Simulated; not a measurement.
Two isomers of C3H5ClO: A = `C/C(Cl)=C\O`, B = `OC/C=C/Cl`.

Computed with an electronic-structure code on PBE0-D4/def2-TZVP structures; ΔE is electronic, products minus reactants. CCSD(T)/CBS is the MP2 limit (def2-TZVPP, def2-QZVPP) plus CCSD(T) − MP2 in def2-TZVPP, frozen cores. Double bonds are as drawn, so ΔE can hold a change between cis and trans. DFT in def2-TZVPP. One conformer a species, not always the lowest.

**Question.** Which isomer does CCSD(T)/CBS put lower? Give the gap. (An estimate is asked.)

**Answer.** Computed: A, by 20.7 kJ/mol.

**Question.** Give E(B) − E(A) in kJ/mol with CCSD/def2-TZVPP, HF/def2-TZVPP, r2SCAN-D4, PBE-D4, CCSD(T)/def2-TZVPP, MP2/def2-TZVPP, B2PLYP. (Best estimate.)

**Answer.** Computed: CCSD/def2-TZVPP 17.9, HF/def2-TZVPP 12.1, r2SCAN-D4 27.3, PBE-D4 28.0, CCSD(T)/def2-TZVPP 19.7, MP2/def2-TZVPP 22.9, B2PLYP 21.1. None reverses the order clearly.

Largest T1 diagnostic: 0.011.

In def2-TZVPP, CCSD(T) changes the Hartree–Fock value by +7.6 kJ/mol (the triples alone add +1.8 kJ/mol) and MP2 changes it by +10.8 kJ/mol.

Wall times of runs on species here (10 atoms): PBE-D4/def2-TZVPP single point (2 runs), 2.2 to 2.3 s each; PBE0-D4/def2-TZVP vibrational analysis, 2 min. They ran on 4 threads of Arm Neoverse V1 or Intel Xeon Platinum 8259CL. The hosts were shared, so the times are rough. The program was a development build.
